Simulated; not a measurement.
Species: C2H2, charge -1, doublet. C2H2- (parent SMILES C#C, doublet).
B3LYP-D3(BJ)/def2-TZVP minimum from the program:
```xyz
4

C     -0.6277     0.1375    -0.1172
C      0.5703    -0.0237     0.3175
H     -1.1137    -0.1685    -1.0675
H      1.4580    -0.5144    -0.1343
```
Charge -1, spin multiplicity 2.

Total energies in aug-cc-pVTZ, 11 correlated electrons, 2 frozen orbitals. Radicals and triplets start from unrestricted determinants; spin-orbit coupling is neglected. Correlated methods leave the cores frozen. No relativity. The UHF reference of C2H2- (parent SMILES C#C, doublet) is spin-contaminated (<S^2> up to 0.05 over the pure value in the sets run). The spin of C2H2- (parent SMILES C#C, doublet) was assumed, and the state is the lowest found by CCSD(T), not by UHF: a strongly spin-contaminated UHF solution (<S^2> 1.70) lies lower, at -76.76747 Eh, but higher in CCSD(T). The geometry is the cis-bent anion, which lies above linear neutral acetylene plus a free electron, so it is not a stable gas-phase species.

| method | program | energy (Eh) | minus CCSDT(Q) (mEh) |
|---|---|---|---|
| HF | unnamed code | -76.76459 | 367.46 |
| MP2 | unnamed code | -77.09659 | 35.46 |
| CCSD | unnamed code | -77.11015 | 21.89 |
| CCSD(T) | unnamed code | -77.13016 | 1.88 |
| CCSDT(Q) | unnamed code | -77.13205 | 0.00 |
